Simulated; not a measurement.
`CC(N)(F)F`. Charge 0, multiplicity 1.

```xyz
10

C    -0.0797   -0.2011   -1.1401
C    -0.2955    0.2831    0.2667
N     0.4078   -0.4549    1.2334
F     0.0151    1.6331    0.3163
F    -1.6173    0.2339    0.5853
H    -0.3976   -1.2393   -1.2214
H     0.9750   -0.1224   -1.4067
H    -0.6621    0.4172   -1.8218
H     0.2571   -0.0703    2.1577
H     1.3971   -0.4792    1.0307
```

Question: List the harmonic frequencies (cm⁻¹, unscaled) at PBE0-D4/def2-TZVP. (Best estimate.)

Answer: the program gave: 212, 266, 354, 382, 492, 549, 555, 794, 826, 924, 989, 1053, 1153, 1318, 1363, 1439, 1474, 1482, 1650, 3081, 3165, 3179, 3552, 3647.

Question: Is this a minimum?

Answer: Yes, all 24 modes are real.

Question: Give the ideal-gas thermochemistry at 298.15 K and 1 bar (rigid rotor, harmonic oscillator; point group C1, symmetry number 1).

Answer: Zero-point energy 202.8 kJ/mol; H(298) − E = 219.6 kJ/mol; entropy 304.7 J/(mol·K), of which translation 163.7, rotation 105.8, vibration 35.3; G(298) − E = 128.7 kJ/mol.

Question: And at 400, 500, 600, 800 and 1000 K?

Answer: 
| T (K) | H − E (kJ/mol) | S (J/mol/K) | G − E (kJ/mol) |
| --- | --- | --- | --- |
| 400 | 229.7 | 333.9 | 96.2 |
| 500 | 241.6 | 360.3 | 61.5 |
| 600 | 255.0 | 384.6 | 24.2 |
| 800 | 285.2 | 428.0 | -57.2 |
| 1000 | 319.0 | 465.6 | -146.6 |

Wall-clock times of runs on this molecule (10 atoms): PBE0-D4/def2-TZVP relaxation, 8.5 s; PBE0-D4/def2-TZVP vibrational analysis, 48 s. They ran on 4 threads of Intel Xeon 6975P-C. The hosts were shared with other jobs. The program was a development build.
